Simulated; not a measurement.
Input file:

```yaml
crystal:
  periodic: [false, false, false]
  atoms:
    - {symbol: Si, position_ang: [0.000000, 0.000000, 0.552489]}
    - {symbol: C, position_ang: [0.000000, 0.000000, -2.604511]}
    - {symbol: H, position_ang: [0.000000, 0.000000, 2.052022]}
basis:
  gaussian: {orbitals: 6-31G}
magnetization: {spin_polarized: false, initial_magnetization: 1}
correlation: {active_space: {window: {electrons: 3, orbitals: 2}, fixed_orbitals: true, states: [{multiplicity: 2, weights: [1, 0.5, 0.5, 1]}]}}
scf: {lower_state_search: off}
charge: 1
```

```sh
$ dft run in.yaml --threads 1 --pin off --events-out ev --progress --plain --max-ram 2393MiB
```

**Question.** One thing in this input was set wrong on purpose, beside settings that are merely unusual. What is the gravest fault, and what does the program do?

**Answer.** Unknown input key. How the run ends: refused.
```
Error: YAML parse error: error: line 12 column 1: unknown field `charge`, expected one of crystal, accuracy, basis, kpoints, hamiltonian, magnetization, projection, total_charge, correlation, batch, efield, external_charges, scf, relax, neb, saddle, md, ramp, phonons, dielectric, real_time, elastic, magnetic_configurations, gw, evaluate, workflow, output, checkpoint, execution
  --> <input>:12:1
   |
10 | correlation: {active_space: {window: {electrons: 3, orbitals: 2},…
11 | scf: {lower_state_search: off}
12 | charge: 1
   | ^ unknown field `charge`, expected one of crystal, accuracy, basis, kpoints, hamiltonian, magnetization, projection, total_charge, correlation, batch, efield, external_charges, scf, relax, neb, saddle, md, ramp, phonons, dielectric, real_time, elastic, magnetic_configurations, gw, evaluate, workflow, output, checkpoint, execution
```

Timing: the run behind this (3 atoms in its input) lasted 0.03 s of wall time on one thread of Arm Neoverse V1. The host was shared with other jobs. The program was a development build.
